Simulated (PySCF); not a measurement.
The PySCF input:
```python
from pyscf import gto, scf

mol = gto.Mole()
mol.atom = '''
    C    -0.000000   -0.000000   -0.171462
    H     0.000000    0.000000    1.028772
'''
mol.basis = 'def2-tzvp'
mol.charge = 3
mol.spin = 0
mol.verbose = 3
mol.build()

mf = scf.RHF(mol)
mf.kernel()
```

**Question.** What does this run give for the nuclear repulsion energy, HOMO energy, number of basis functions, total energy, HOMO-LUMO gap, Mulliken (on the basis functions themselves) charges in atom order?

**Answer.** 
| Item | Result |
|---|---|
| nuclear repulsion energy | 2.6454 Eh |
| HOMO energy | -59.38 eV |
| number of basis functions | 37 |
| total energy | -35.6483 Eh |
| HOMO-LUMO gap | 21.10 eV |
| Mulliken (on the basis functions themselves) charges in atom order | C1 2.20, H2 0.80 |
